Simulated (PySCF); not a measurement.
# BHSCl (SMILES S[B]Cl) at FCI/STO-3G

Aim: the vertical ionisation energy of BHSCl at FCI/STO-3G, from 2 runs. 

The results are computed with PySCF 2.14.0.

4 further runs of the same task are left out: 4 set aside as unsound or not needed.

## 1. The molecule

BHSCl has 4 atoms, charge 0, and is taken as a doublet. As SMILES, `S[B]Cl`. Geometry: relaxed at PBE0-D4/def2-TZVP.

Bond lengths: S1–B2 1.766 Å, B2–Cl3 1.722 Å, S1–H4 1.344 Å. Angles: S1–B2–Cl3 124.8°, B2–S1–H4 96.3°.

## 2. A single-point energy at FCI/STO-3G

The input, run.py:

```python
from pyscf import gto, mcscf

mol = gto.Mole()
mol.atom = '''
S      0.566400    -0.789100     0.531400
B     -0.299600     0.475700    -0.345800
Cl    -2.014100     0.616000    -0.427300
H      1.802900    -0.362900     0.221400
'''
mol.basis = 'sto-3g'
mol.verbose = 3
mol.spin = 1
mol.charge = 0
mol.max_memory = 1860
mol.build()

mf = mol.ROHF()
mf.conv_tol = 1e-10
mf.kernel()
if not mf.converged:
    mf = mf.newton().run(mf.mo_coeff, mf.mo_occ)

cas = mcscf.CASCI(mf, mf.mo_coeff.shape[-1] - 11, (mol.nelec[0] - 11, mol.nelec[1] - 11))  # full CI above the frozen core
cas.fix_spin_(ss=0.75)
cas.kernel()
etot = cas.e_tot
print('E(%s) = %.9f' % ('FCI', etot))
```

Run with:

```sh
$ OMP_NUM_THREADS=1 python run.py
```

What it wrote:

```text
converged SCF energy = -872.70294588798
CASCI E = -872.787839232990  E(CI) = -50.5965546543913  S^2 = 0.7500000
E(FCI) = -872.787839233
```

Run time: 24 s. Hardware: 1 thread of Arm Neoverse V1, shared host; peak memory 0.32 GiB.

## 3. The singlet cation, same level

The input, run.py:

```python
from pyscf import gto, mcscf
from pyscf import fci

system = gto.M(
    atom='S 0.566400 -0.789100 0.531400; B -0.299600 0.475700 -0.345800; Cl -2.014100 0.616000 -0.427300; H 1.802900 -0.362900 0.221400',
    basis='sto-3g',
    max_memory=1860,
    verbose=4,
    charge=1,
    spin=0,
)

mf = system.RHF()
mf.conv_tol = 1e-10
mf.kernel()
if not mf.converged:
    mf = mf.newton().run(mf.mo_coeff, mf.mo_occ)

cas = mcscf.CASCI(mf, mf.mo_coeff.shape[-1] - 11, (system.nelec[0] - 11, system.nelec[1] - 11))  # full CI above the frozen core
cas.fcisolver = fci.direct_spin0.FCI(system)  # even spin states alone
cas.kernel()
print('<S^2> = %.4f' % cas.fcisolver.spin_square(cas.ci, cas.ncas, cas.nelecas)[0])
e_tot = cas.e_tot
print('Final energy', e_tot)
```

Run with:

```sh
$ OMP_NUM_THREADS=1 python run.py
```

What it wrote:

```text
PySCF version 2.14.0

[INPUT] num. atoms = 4
[INPUT] num. electrons = 38
[INPUT] charge = 1
[INPUT] spin (= nelec alpha-beta = 2S) = 0
[INPUT] symmetry False subgroup None
[INPUT] Mole.unit = angstrom
[INPUT] Symbol           X                Y                Z      unit          X                Y                Z       unit  Magmom
[INPUT]  1 S      0.566400000000  -0.789100000000   0.531400000000 AA    1.070340876954  -1.491182884894   1.004200462594 Bohr   0.0
[INPUT]  2 B     -0.299600000000   0.475700000000  -0.345800000000 AA   -0.566161946920   0.898942717456  -0.653467293875 Bohr   0.0
[INPUT]  3 Cl    -2.014100000000   0.616000000000  -0.427300000000 AA   -3.806097387486   1.164071292732  -0.807479973027 Bohr   0.0
[INPUT]  4 H      1.802900000000  -0.362900000000   0.221400000000 AA    3.406987229978  -0.685781610605   0.418385363979 Bohr   0.0

nuclear repulsion = 106.345080246711
number of shells = 14
number of NR pGTOs = 72
number of NR cGTOs = 24
basis = sto-3g
ecp = {}

******** <class 'pyscf.scf.hf.RHF'> ********
method = RHF
initial guess = minao
damping factor = 0
level_shift factor = 0
DIIS = <class 'pyscf.scf.diis.CDIIS'>
diis_start_cycle = 1
diis_space = 8
diis_damp = 0
SCF conv_tol = 1e-10
SCF conv_tol_grad = None
SCF max_cycles = 50
direct_scf = True
direct_scf_tol = 1e-13
Set gradient conv threshold to 1e-05
Initial guess from minao.
init E= -872.464821886528
  HOMO = -0.300142575652374  LUMO = -0.0241952868661374  gap/eV = 7.50891
cycle= 1 E= -872.332402886769  delta_E= 0.132  |g|= 0.515  |ddm|= 2.56
  HOMO = -0.584427501922543  LUMO = -0.305133027582436  gap/eV = 7.59999
cycle= 2 E= -872.409863621977  delta_E= -0.0775  |g|= 0.357  |ddm|= 1.44
  HOMO = -0.606946583404664  LUMO = -0.197029920983673  gap/eV = 11.15440
cycle= 3 E= -872.459389628648  delta_E= -0.0495  |g|= 0.0346  |ddm|= 0.571
  HOMO = -0.598612818961871  LUMO = -0.189627055076893  gap/eV = 11.12907
cycle= 4 E= -872.460214963899  delta_E= -0.000825  |g|= 0.0067  |ddm|= 0.0892
  HOMO = -0.600656550822086  LUMO = -0.191433541677674  gap/eV = 11.13553
cycle= 5 E= -872.460263410407  delta_E= -4.84e-05  |g|= 0.00236  |ddm|= 0.0224
  HOMO = -0.600087940332051  LUMO = -0.191661989409971  gap/eV = 11.11384
cycle= 6 E= -872.460272640689  delta_E= -9.23e-06  |g|= 0.000788  |ddm|= 0.0113
  HOMO = -0.600148976371691  LUMO = -0.191486219266973  gap/eV = 11.12028
cycle= 7 E= -872.460273767469  delta_E= -1.13e-06  |g|= 0.000277  |ddm|= 0.00403
  HOMO = -0.600102715648887  LUMO = -0.191498488926834  gap/eV = 11.11869
cycle= 8 E= -872.460273901521  delta_E= -1.34e-07  |g|= 5.65e-05  |ddm|= 0.00168
  HOMO = -0.600099305424524  LUMO = -0.191477825144878  gap/eV = 11.11916
cycle= 9 E= -872.460273905508  delta_E= -3.99e-09  |g|= 1.08e-05  |ddm|= 0.000258
  HOMO = -0.60009867382517  LUMO = -0.191477133891453  gap/eV = 11.11916
cycle= 10 E= -872.460273905663  delta_E= -1.56e-10  |g|= 2.19e-06  |ddm|= 5.14e-05
  HOMO = -0.600098670442395  LUMO = -0.191477553622755  gap/eV = 11.11915
cycle= 11 E= -872.46027390567  delta_E= -6.82e-12  |g|= 6.58e-07  |ddm|= 1.02e-05
  HOMO = -0.600098641881319  LUMO = -0.191477388780774  gap/eV = 11.11915
Extra cycle  E= -872.46027390567  delta_E= 4.55e-13  |g|= 3.25e-07  |ddm|= 1.8e-06
converged SCF energy = -872.46027390567

******** <class 'pyscf.mcscf.casci.CASCI'> ********
CAS (8e+8e, 13o), ncore = 11, nvir = 0
natorb = False
canonicalization = True
sorting_mo_energy = False
******** <class 'pyscf.fci.direct_spin0.FCISolver'> ********
max. cycles = 100
conv_tol = 1e-10
davidson only = False
linear dependence = 1e-14
level shift = 0.001
max iter space = 12
nroots = 1
pspace_size = 400
spin = None
Density matrix diagonal elements [1.99469214 1.99065866 1.96756943 1.95926424 1.97415064 1.9375936
 1.97212287 1.9473598  0.08490976 0.08061269 0.03203387 0.03029023
 0.02874208]
CASCI converged
CASCI E = -872.589966794291  E(CI) = -50.3963872864298  S^2 = 0.0000000
<S^2> = 0.0000
Final energy -872.5899667942911
```

It took 36 s on 1 thread of Arm Neoverse V1, shared host; peak memory 0.48 GiB.

## 4. Outcome

Level: FCI/STO-3G, 11 core orbitals frozen.

```
                                                    quantity          value
                                 doublet BHSCl: total energy  -872.78784 Eh
         doublet BHSCl: dipole moment (Hartree–Fock density)         2.46 D
 doublet BHSCl: correlation energy (11 core orbitals frozen)      -84.9 mEh
                                singlet cation: total energy  -872.58997 Eh
         singlet cation: HOMO energy (Hartree–Fock orbitals)      -16.33 eV
         singlet cation: LUMO energy (Hartree–Fock orbitals)       -5.21 eV
       singlet cation: HOMO–LUMO gap (Hartree–Fock orbitals)       11.12 eV
singlet cation: correlation energy (11 core orbitals frozen)     -129.7 mEh
          vertical ionisation energy (to the singlet cation)       5.384 eV
```

What this shows: Removing an electron at fixed nuclei costs 5.38 eV (520 kJ/mol). Only the singlet of the ionised species was computed; a triplet could lie lower. In a minimal basis such a difference can be off by several eV, whatever the method. Mulliken charges (doublet BHSCl) of the mean-field density run from -0.24 on Cl3 to +0.16 on B2; they depend strongly on the basis.
